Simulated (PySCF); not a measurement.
C5H8S.
Geometry (GFN2-xTB, Å), atoms numbered from 1 in this order:
```
atom  x, y, z in Å
C1     1.2906   -0.6100   -0.4045
C2     1.6944    0.5644    0.0598
S3     0.6717    1.8465    0.6672
C4    -0.9630    1.1861    0.2020
C5    -1.0453   -0.3043    0.4765
C6    -0.1285   -1.0869   -0.4603
H7     2.0350   -1.2999   -0.7772
H8     2.7363    0.8381    0.1014
H9    -1.1200    1.4036   -0.8549
H10   -1.6842    1.7463    0.7955
H11   -2.0776   -0.6359    0.3422
H12   -0.7595   -0.4953    1.5133
H13   -0.4968   -1.0065   -1.4896
H14   -0.1537   -2.1466   -0.1938
```

The calculation used PySCF 2.14.0, density-fitted response routines, TDDFT CAM-B3LYP/def2-SVPD, vertical, gas phase, core orbitals frozen in the response.

Ground-to-excited transition dipoles (e·a0, same axes as the geometry; the sign carries no meaning), for the states with f of 0.002 or more among the lowest 7:

| state | E (eV) | μx | μy | μz |
| --- | --- | --- | --- | --- |
| S1 | 5.221 | -0.091 | 0.438 | 0.224 |
| S2 | 5.646 | 0.108 | -0.459 | -0.331 |
| S3 | 5.800 | 0.065 | -0.771 | -0.147 |
| S4 | 6.368 | 0.044 | -0.281 | -0.458 |
| S5 | 6.573 | 0.040 | 0.226 | -0.076 |
| S6 | 6.725 | -0.023 | -0.383 | -0.023 |
| S7 | 6.837 | 0.018 | -0.177 | -0.010 |

Q: What oscillator strength does each state have?

A: f = (2/3) ΔE |μ|² with ΔE in hartree (27.2114 eV).

```csv
state,|μ|² (au),|μ| (D),f
S1,0.251,1.27,0.032
S2,0.332,1.46,0.046
S3,0.620,2.00,0.088
S4,0.291,1.37,0.045
S5,0.058,0.61,0.009
S6,0.148,0.98,0.024
S7,0.032,0.45,0.005
```

Q: What angle do the transition dipoles of S2 and S4 make?

A: |cos θ| = |μa·μb| / (|μa| |μb|) = 0.92, so θ ≈ 23° (taken between 0 and 90°, since the signs are arbitrary).

Q: How is the summed strength of these states shared among x, y and z?

A: (2/3) Σ ΔE μα² gives 0.004 for x, 0.188 for y and 0.058 for z, 0.250 in all.

Q: What peak molar absorption coefficient would the strongest computed level give as a lone Gaussian band 0.5 eV wide at half height?

A: ε(max) = 2.175×10⁸ f / FWHM, with the width in cm⁻¹. S3: 2.175×10⁸ × 0.0881 / 4033 ≈ 4700 L mol⁻¹ cm⁻¹.

Time: 31 s wall. Hardware: one thread, Arm Neoverse V1, shared host.

One conformer stands for the species.
